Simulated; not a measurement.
Program: an electronic-structure code. Geometries: PBE0-D4/def2-TZVP. ΔE: electronic, gas phase. CCSD(T)/CBS adds triple-zeta CCSD(T) − MP2 to the extrapolated MP2 energy (def2 sets, frozen cores). This one scheme is used for every species. DFT in def2-TZVPP. One conformer a species, not always the lowest.

Consider the hydrogenolysis of a C–N bond: `CC(C)(N)F` + H₂ → `CC(C)F` + NH₃.

`CC(C)(N)F`:

Cartesian coordinates in Å:
```
C 0.999 0.895 0.331
C -0.050 0.072 -0.387
C -1.303 -0.146 0.435
N 0.478 -1.143 -0.880
F -0.458 0.865 -1.488
H 1.866 1.034 -0.318
H 0.602 1.878 0.584
H 1.317 0.395 1.249
H -1.069 -0.685 1.355
H -2.026 -0.726 -0.143
H -1.760 0.810 0.691
H 1.465 -1.281 -0.745
H -0.061 -1.968 -0.684
```

H₂:

Z-matrix (Å, degrees):
```
H
H 1 0.746
```

`CC(C)F`:

```xyz
11

C     1.271    0.099    0.180
C    -0.193    0.410    0.357
C    -1.109   -0.495   -0.427
F    -0.415    1.724   -0.060
H     1.885    0.813    0.731
H     1.493   -0.905    0.550
H     1.544    0.146   -0.877
H    -0.458    0.384    1.421
H    -0.864   -0.454   -1.491
H    -2.150   -0.193   -0.297
H    -1.004   -1.528   -0.087
```

NH₃:

Cartesian coordinates in Å:
```
N -0.128 0.239 -0.078
H -0.118 0.128 0.929
H -0.589 -0.578 -0.461
H 0.835 0.211 -0.390
```

CCSD(T)/CBS gives -62.5 kJ/mol.

Problem. Another level gave -60.7 kJ/mol. Which?
A. CAM-B3LYP-D4/def2-TZVPP
B. B97M-V/def2-TZVPP
C. LDA (SPW92)/def2-TZVPP
D. BLYP/def2-TZVPP

Solution. A. CAM-B3LYP-D4 -60.7, LDA (SPW92) -43.8, B97M-V -65.2, BLYP -71.3 kJ/mol.

Largest T1 diagnostic among the species: 0.010.

At CCSD(T), def2-SVP lies +9.2 kJ/mol from the extrapolated value and def2-TZVPP −0.5 kJ/mol. The D4 term adds +9.3 kJ/mol with B3LYP and +5.0 kJ/mol with PBE0; it sums over pairs of atoms, weighted by their polarisabilities, and B3LYP, whose exchange is more repulsive, gets the larger term. Leaving LDA and LC-ωPBE aside and taking each functional with its dispersion term where it has one, the values, not all of them listed here, spread over 14.9 kJ/mol, from B2PLYP to revPBE-D4. LDA lies +19.3 kJ/mol from PBE without D4.

CCSD(T)/CBS has its own doubt, a few kJ/mol and more with outer-core shells, so smaller differences from it don't rank the levels.

B3LYP here is the variant with VWN-RPA as its local correlation; programs differ in this.

Wall times of runs on species here (2 to 13 atoms): revPBE-D4/def2-TZVPP single point (4 runs), 0.1 to 2 s each; LC-wPBE/def2-TZVPP single point (2 runs), 0.75 to 2.2 s each; PBE-D4/def2-TZVPP single point (4 runs), 0.1 to 2.5 s each; B3LYP-D4/def2-TZVPP single point (4 runs), 0.1 to 4.2 s each; PBE0-D4/def2-TZVP relaxation (4 runs), 0.15 to 18 s each; PBE0-D4/def2-TZVP vibrational analysis (4 runs), 0.15 s to 2.6 min each. They ran on 2 to 4 threads of AMD EPYC 7B13 or AMD EPYC 7R13 (where recorded). Some hosts were shared, so the times are rough. The program was a development build.
